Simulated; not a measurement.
Reaction: C2H6O (SMILES COC) → CH3 (SMILES [CH3], doublet) + CH3O (SMILES [O]C, doublet) (the C-O bond breaks)
Each species at its own B3LYP-D3(BJ)/def2-TZVP minimum.

Total energies in hartree. Radicals and triplets start from unrestricted determinants; spin-orbit coupling is neglected. Cores are frozen in correlated methods. No relativity.

```csv
species,HF/cc-pVTZ,CCSD(T)/cc-pVTZ,HF/cc-pVQZ,CCSD(T)/cc-pVQZ,CCSD(T)/cc-pVDZ,CCSDT(Q)/cc-pVDZ
"1: C2H6O (methoxymethane, SMILES COC)",-154.12617,-154.77674,-154.13765,-154.82561,-154.60621,-154.60785
"2: CH3 (SMILES [CH3], doublet)",-39.57748,-39.76098,-39.58026,-39.77245,-39.71583,-39.71634
"3: CH3O (SMILES C[O], doublet)",-114.46570,-114.87469,-114.47449,-114.91011,-114.75483,-114.75595
```

Q: Work out the bond dissociation energy (enthalpy at 298 K, B3LYP-D3(BJ) rigid-rotor harmonic-oscillator terms) in kcal/mol: take Hartree-Fock from cc-pVQZ, extrapolate the CCSD(T) correlation energy as X^-3 (X = 3, 4), and add CCSDT(Q) - CCSD(T) in cc-pVDZ. The further terms named in the bracket sum to -0.01090 hartree. 1 hartree = 627.51 kcal/mol.

A: 
Species 1: correlation (64·(-0.68796) - 27·(-0.65057))/37 = -0.71524; step -0.00164; E1 = -154.13765 + (-0.71524) + (-0.00164) = -154.85453
Species 2: correlation (64·(-0.19219) - 27·(-0.18350))/37 = -0.19853; step -0.00051; E2 = -39.58026 + (-0.19853) + (-0.00051) = -39.77930
Species 3: correlation (64·(-0.43562) - 27·(-0.40899))/37 = -0.45505; step -0.00112; E3 = -114.47449 + (-0.45505) + (-0.00112) = -114.93066
-1·E1 +1·E2 +1·E3 -0.01090 = 0.13367 hartree = 83.9 kcal/mol.
